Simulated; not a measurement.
Spin states of diphosphorus, started from a rough parent molecule geometry. Each multiplicity (1, 3, 5) was relaxed separately from this start (or a copy with other small noise):

```xyz
2

P      0.9692    -0.0026    -0.0069
P     -0.9692     0.0026     0.0069
```

Charge 0. Energies are electronic, without zero-point terms. Only these multiplicities were tried. The multiplicity alone is fixed; the spatial state is the one that the search reached.

**Question.** What spin state does PBE/def2-TZVP (unrestricted) prefer here?

**Answer.** Singlet < triplet < quintet. The singlet lies lowest; the triplet follows 55.9 kcal/mol above it.

```
state    ΔE (kcal/mol)  <S²>  point group     bonding  Hessian
-------  -------------  ----  -----------  ----------  -------
singlet            0.0  0.00          D∞h  same bonds  minimum
triplet           55.9  2.01          D∞h  same bonds  minimum
quintet           85.9  6.01          D∞h  same bonds  minimum
```

- singlet: Distances (Å): P1–P2 1.906.
- triplet: Bond lengths (Å): P1–P2 2.084.
- quintet: Bonds (Å): P1–P2 2.370.
